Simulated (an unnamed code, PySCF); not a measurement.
Pair of molecules: CH4O (SMILES CO) (first 6 atoms) with CH5N (SMILES CN); geometry from B3LYP-D3(BJ)/def2-TZVP.
(charge 0, multiplicity 1):
```xyz
13

C      0.7367     0.2766     0.2620
O      0.5017    -0.9136     0.9811
H     -0.1938     0.7666    -0.0550
H      1.3031     0.0207    -0.6346
H      1.3266     1.0048     0.8358
H      0.0076    -0.6872     1.7961
C      0.5494     0.0527     4.2876
N     -0.6630    -0.2254     3.5094
H      1.0558     0.9183     3.8601
H      1.2278    -0.7959     4.2023
H      0.3681     0.2491     5.3502
H     -1.3044     0.5581     3.5417
H     -1.1560    -1.0288     3.8813
```

Counterpoise-corrected where a basis set is named; no monomer relaxation.

Frozen-core correlation. CBS: X⁻³ extrapolation of the correlation energy, Hartree–Fock from the larger set.

Programs: unnamed code (Gaussian orbitals); PySCF for the dispersion terms. Each number belongs to the level named beside it.

PBE/def2-TZVPPD gives -324.4 meV for the interaction energy.

Q: How do the other levels lie against it? Give each less PBE: PBE-D3(BJ)/def2-TZVPPD, r2SCAN/def2-TZVPPD, PBE0/def2-TZVPPD, wB97M-V/def2-TZVPPD, B2PLYP/def2-TZVPPD, MP2/CBS(aug-cc-pVDZ, aug-cc-pVTZ), MP2/CBS(aug-cc-pVDZ, aug-cc-pVTZ) + ΔCCSD(T)/aug-cc-pVDZ.

A: PBE-D3(BJ)/def2-TZVPPD -53.2; r2SCAN/def2-TZVPPD -15.8; PBE0/def2-TZVPPD 6.3; wB97M-V/def2-TZVPPD -7.9; B2PLYP/def2-TZVPPD 27.3; MP2/CBS(aug-cc-pVDZ, aug-cc-pVTZ) -15.5; MP2/CBS(aug-cc-pVDZ, aug-cc-pVTZ) + ΔCCSD(T)/aug-cc-pVDZ -5.1 meV. 2 of 7 lie above PBE; the widest gap is to PBE-D3(BJ)/def2-TZVPPD.

The unnamed code is an electronic-structure program.
